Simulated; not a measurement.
in.yaml

```yaml
crystal:
  periodic: [false, false, false]
  atoms:
    - {symbol: V, position_ang: [0.000000, 0.000000, 3.847501]}
    - {symbol: O, position_ang: [0.000000, 0.000000, -0.907499]}
    - {symbol: H, position_ang: [0.000000, 0.780254, -1.470000]}
    - {symbol: H, position_ang: [0.000000, -0.780254, -1.470000]}
basis:
  gaussian: {orbitals: STO-3G}
correlation: {method: fic_mrcisd_q, electrons: outside_noble_gas, active_space: {window: {electrons: 7, orbitals: 7}}}
accuracy: high
magnetization: {spin_polarized: true, initial_magnetization: 5}
```

```sh
$ dft run in.yaml --threads 1 --pin off --events-out ev --progress --plain --max-ram 2393MiB
```

Question: One thing in this input was set wrong on purpose, beside settings that are merely unusual. What is the gravest fault, and what does the program do?

Answer: Active space on unrestricted orbitals. How the run ends: refused.
```
Error: invalid value for `correlation.active_space`: it starts from restricted Hartree–Fock orbitals; set hamiltonian.xc: hf without magnetization.spin_polarized
```

Timing: the calculation behind this (4 atoms in its input) lasted 0.03 s of wall time on one thread of Arm Neoverse V2. The host was shared, and the program was a development build.
